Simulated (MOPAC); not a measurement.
MOPAC input (PM3):

```
PM3 FORCE THERMO(298,298) PRECISE LET UHF MS=0.5 GEO-OK AUX(PRECISION=9) THREADS=1
C2H4Cl

C     0.13619255 1    0.85160524 1    0.00004942 1
C     1.54922871 1    0.49528962 1   -0.01582245 1
Cl   -0.80260931 1   -0.67926480 1    0.00744487 1
H    -0.14553337 1    1.43070429 1    0.89608632 1
H    -0.16476621 1    1.43387799 1   -0.88765340 1
H     2.09803655 1    0.32635374 1    0.90184197 1
H     2.07811758 1    0.32963947 1   -0.94570041 1
```

At PM3 this structure of the 2-chloroethyl radical is a saddle point, not a minimum: it has one imaginary mode (printed as -122.3 cm⁻¹). The zero-point energy leaves that mode out, but the thermochemistry printed later in the run counts it as real.

From the last part of the output:

```
     H    7   5.555307

          HEAT OF FORMATION =      11.828911 KCALS/MOLE

          ZERO POINT ENERGY      31.566 KCAL/MOL

         NOTE: SYSTEM IS NOT A GROUND STATE, THEREFORE ZERO POINT
         ENERGY IS NOT MEANINGFULL. ZERO POINT ENERGY PRINTED
         DOES NOT INCLUDE THE  1 IMAGINARY FREQUENCIES

           NORMAL COORDINATE ANALYSIS (Total motion = 1 Angstrom)

   Root No.       1         2         3         4         5         6         7         8

                 1 A"      1 A'      2 A'      3 A'      2 A"      3 A"      4 A"      4 A'

                -122.3     312.6     606.1     696.1     807.4    1011.7    1086.9    1153.7

           1    0.0000   -0.0751   -0.0308   -0.0074   -0.0000   -0.0000   -0.0000    0.0155
           2    0.0000   -0.0591    0.1511    0.0932   -0.0000   -0.0000   -0.0000    0.0236
           3    0.0326    0.0000   -0.0000   -0.0000   -0.0366   -0.0590   -0.0393   -0.0000
           4    0.0000   -0.0775   -0.0204    0.0007   -0.0000    0.0000    0.0000   -0.0581
           5    0.0000    0.1207    0.0631   -0.0867   -0.0000    0.0000    0.0000   -0.0112
           6   -0.0040   -0.0000   -0.0000    0.0000   -0.0175    0.0342    0.0523    0.0000
           7   -0.0000    0.0604    0.0183    0.0034    0.0000    0.0000   -0.0000    0.0021
           8   -0.0000   -0.0310   -0.0622   -0.0247    0.0000    0.0000   -0.0000    0.0066
           9   -0.0116   -0.0000    0.0000    0.0000    0.0052    0.0089   -0.0031   -0.0000
          10   -0.0006   -0.0658   -0.0043   -0.0047   -0.1686    0.0851   -0.2646    0.3089
          11   -0.0237   -0.0625    0.0871    0.0721   -0.1283   -0.2669    0.1104   -0.1835
          12    0.0446   -0.0004    0.0109    0.0041    0.1222    0.0542    0.0226   -0.0185
          13    0.0006   -0.0658   -0.0043   -0.0047    0.1686   -0.0851    0.2646    0.3089
          14    0.0237   -0.0625    0.0871    0.0721    0.1283    0.2669   -0.1104   -0.1835
          15    0.0446    0.0004   -0.0109   -0.0041    0.1222    0.0542    0.0226    0.0185
          16   -0.0340   -0.0880   -0.0124   -0.0157    0.1968   -0.1511   -0.1585   -0.0911
          17    0.4239    0.2401   -0.2690    0.3246    0.0168   -0.0011    0.0089   -0.0058
          18   -0.0115   -0.0019   -0.0043    0.0026    0.1095   -0.0627   -0.0454   -0.0180
          19    0.0340   -0.0880   -0.0124   -0.0157   -0.1968    0.1511    0.1585   -0.0911
          20   -0.4239    0.2401   -0.2690    0.3246   -0.0168    0.0011   -0.0089   -0.0058
          21   -0.0115    0.0019    0.0043   -0.0026    0.1095   -0.0627   -0.0454    0.0180

   Root No.       9        10        11        12        13        14        15

                 5 A'      6 A'      7 A'      5 A"      8 A'      9 A'      6 A"

                1257.6    1325.3    1432.7    3005.8    3058.4    3145.1    3181.3

           1    0.0735   -0.0141    0.1027   -0.0000    0.0287   -0.0014    0.0000
           2   -0.0167    0.0223    0.0193   -0.0000    0.0303   -0.0005   -0.0000
           3   -0.0000    0.0000   -0.0000   -0.0592    0.0000   -0.0000   -0.0026
           4   -0.0260    0.0578   -0.0887    0.0000   -0.0002    0.0416   -0.0000
           5    0.0033   -0.0007    0.0007    0.0000    0.0003    0.0019   -0.0000
           6   -0.0000   -0.0000   -0.0000    0.0029   -0.0000   -0.0000   -0.0630
           7   -0.0008   -0.0004   -0.0004    0.0000   -0.0001   -0.0001   -0.0000
           8   -0.0043    0.0038   -0.0007    0.0000    0.0010    0.0001   -0.0000
           9    0.0000   -0.0000   -0.0000   -0.0003   -0.0000    0.0000   -0.0000
          10   -0.0260   -0.1002   -0.1627    0.1726   -0.1658    0.0019    0.0109
          11    0.1638   -0.1912   -0.1119    0.2085   -0.1996    0.0023    0.0083
          12   -0.0473    0.1422    0.1787    0.3592   -0.3956    0.0035    0.0135
          13   -0.0260   -0.1002   -0.1627   -0.1726   -0.1658    0.0019   -0.0109
          14    0.1638   -0.1912   -0.1119   -0.2085   -0.1996    0.0023   -0.0083
          15    0.0473   -0.1422   -0.1786    0.3592    0.3956   -0.0035    0.0135
          16   -0.2433   -0.1528    0.0856    0.0066   -0.0029   -0.2404   -0.2396
          17   -0.0085   -0.0039    0.0057    0.0013    0.0004   -0.0121   -0.0123
          18   -0.1269   -0.1251    0.1065   -0.0178    0.0045    0.4081    0.3782
          19   -0.2433   -0.1528    0.0856   -0.0066   -0.0029   -0.2404    0.2396
          20   -0.0085   -0.0039    0.0057   -0.0013    0.0004   -0.0121    0.0123
          21    0.1269    0.1251   -0.1065   -0.0178   -0.0045   -0.4081    0.3782

           MASS-WEIGHTED COORDINATE ANALYSIS (NORMAL COORDINATES)

   Root No.       1         2         3         4         5         6         7         8

                 1 A"      1 A'      2 A'      3 A'      2 A"      3 A"      4 A"      4 A'

                -122.3     312.6     606.1     696.1     807.4    1011.7    1086.9    1153.7

           1    0.0000   -0.3181   -0.1325   -0.0384   -0.0000   -0.0000   -0.0000    0.0932
           2    0.0000   -0.2505    0.6499    0.4864   -0.0000   -0.0000   -0.0000    0.1421
           3    0.1812    0.0000   -0.0000   -0.0000   -0.2568   -0.3887   -0.2602   -0.0000
           4    0.0000   -0.3286   -0.0878    0.0034   -0.0000    0.0000    0.0000   -0.3498
           5    0.0000    0.5115    0.2712   -0.4528   -0.0000    0.0000    0.0000   -0.0673
           6   -0.0223   -0.0000   -0.0000    0.0000   -0.1230    0.2254    0.3467    0.0000
           7   -0.0000    0.4401    0.1352    0.0308    0.0000    0.0000   -0.0000    0.0213
           8   -0.0000   -0.2254   -0.4597   -0.2219    0.0000    0.0000   -0.0000    0.0677
           9   -0.1105   -0.0000    0.0000    0.0000    0.0622    0.1005   -0.0356   -0.0000
          10   -0.0010   -0.0808   -0.0054   -0.0071   -0.3426    0.1624   -0.5080    0.5384
          11   -0.0382   -0.0767    0.1086    0.1091   -0.2607   -0.5094    0.2120   -0.3199
          12    0.0719   -0.0005    0.0135    0.0061    0.2483    0.1035    0.0433   -0.0323
          13    0.0010   -0.0808   -0.0054   -0.0071    0.3426   -0.1624    0.5080    0.5384
          14    0.0382   -0.0767    0.1086    0.1091    0.2607    0.5094   -0.2120   -0.3199
          15    0.0719    0.0005   -0.0135   -0.0061    0.2483    0.1035    0.0433    0.0323
          16   -0.0549   -0.1080   -0.0155   -0.0237    0.3998   -0.2883   -0.3043   -0.1588
          17    0.6836    0.2948   -0.3351    0.4907    0.0341   -0.0022    0.0170   -0.0100
          18   -0.0185   -0.0023   -0.0054    0.0039    0.2226   -0.1197   -0.0872   -0.0314
          19    0.0549   -0.1080   -0.0155   -0.0237   -0.3998    0.2883    0.3043   -0.1588
          20   -0.6836    0.2948   -0.3351    0.4907   -0.0341    0.0022   -0.0170   -0.0100
          21   -0.0185    0.0023    0.0054   -0.0039    0.2226   -0.1197   -0.0872    0.0314

   Root No.       9        10        11        12        13        14        15

                 5 A'      6 A'      7 A'      5 A"      8 A'      9 A'      6 A"

                1257.6    1325.3    1432.7    3005.8    3058.4    3145.1    3181.3

           1    0.4739   -0.0955    0.5585   -0.0000    0.1449   -0.0069    0.0000
           2   -0.1077    0.1511    0.1047   -0.0000    0.1529   -0.0026   -0.0000
           3   -0.0000    0.0000   -0.0000   -0.3058    0.0000   -0.0000   -0.0136
           4   -0.1678    0.3911   -0.4823    0.0000   -0.0008    0.2095   -0.0000
           5    0.0211   -0.0045    0.0036    0.0000    0.0013    0.0094   -0.0000
           6   -0.0000   -0.0000   -0.0000    0.0150   -0.0000   -0.0000   -0.3246
           7   -0.0086   -0.0048   -0.0035    0.0000   -0.0008   -0.0006   -0.0000
           8   -0.0473    0.0436   -0.0066    0.0000    0.0083    0.0009   -0.0000
           9    0.0000   -0.0000   -0.0000   -0.0029   -0.0000    0.0000   -0.0003
          10   -0.0486   -0.1963   -0.2562    0.2581   -0.2422    0.0027    0.0163
          11    0.3058   -0.3747   -0.1762    0.3118   -0.2916    0.0033    0.0124
          12   -0.0883    0.2788    0.2814    0.5371   -0.5779    0.0052    0.0202
          13   -0.0486   -0.1963   -0.2562   -0.2581   -0.2422    0.0027   -0.0163
          14    0.3058   -0.3747   -0.1762   -0.3118   -0.2916    0.0033   -0.0124
          15    0.0883   -0.2788   -0.2814    0.5371    0.5779   -0.0052    0.0202
          16   -0.4543   -0.2995    0.1348    0.0099   -0.0042   -0.3508   -0.3574
          17   -0.0158   -0.0076    0.0090    0.0019    0.0006   -0.0177   -0.0183
          18   -0.2369   -0.2452    0.1677   -0.0266    0.0066    0.5954    0.5642
          19   -0.4543   -0.2995    0.1348   -0.0099   -0.0042   -0.3508    0.3574
          20   -0.0158   -0.0076    0.0090   -0.0019    0.0006   -0.0177    0.0183
          21    0.2369    0.2452   -0.1677   -0.0266   -0.0066   -0.5954    0.5642

          DESCRIPTION OF VIBRATIONS

 VIBRATION          1    1A"         ATOM PAIR     ENERGY CONTRIBUTION    RADIAL
 FREQUENCY          -122.33         C 2 -- H 7         +27.1% (-99.9%)      0.0%
 TRANSITION DIPOLE   0.0048         C 2 -- H 6         +27.1% (-99.9%)      0.0%
 TRAVEL (Ang.)       0.0000         C 1 -- C 2         +13.8% (-99.9%)      0.0%
 REDUCED MASS        0.4648         C 1 -- Cl3         +13.5% (-99.9%)      0.0%
 EFFECTIVE MASS     15.8409
 FORCE CONSTANT     -0.0041

 VIBRATION          2    1A'         ATOM PAIR     ENERGY CONTRIBUTION    RADIAL
 FREQUENCY           312.63         C 2 -- Cl3         +18.6% (155.5%)     99.7%
 TRANSITION DIPOLE   0.2051         C 1 -- C 2         +18.1% (153.7%)      0.0%
 TRAVEL (Ang.)       0.2293         C 1 -- Cl3         +15.9% (144.0%)      7.1%
 REDUCED MASS        4.1029         C 1 -- H 5         +12.3% (126.8%)     32.8%
 EFFECTIVE MASS     27.1902         C 1 -- H 4         +12.3% (126.8%)     32.8%
 FORCE CONSTANT      0.2363         C 2 -- H 7         +11.3% (121.6%)     12.8%
                            C 2 -- H 6         +11.3% (121.6%)     12.8%

 VIBRATION          3    2A'         ATOM PAIR     ENERGY CONTRIBUTION    RADIAL
 FREQUENCY           606.07         C 1 -- Cl3         +30.1% ( 97.0%)     99.6%
 TRANSITION DIPOLE   0.2932         C 1 -- C 2         +19.8% ( 78.6%)      1.4%
 TRAVEL (Ang.)       0.1609         C 1 -- H 5         +17.0% ( 72.8%)     10.6%
 REDUCED MASS        4.2995         C 1 -- H 4         +17.0% ( 72.8%)     10.6%
```
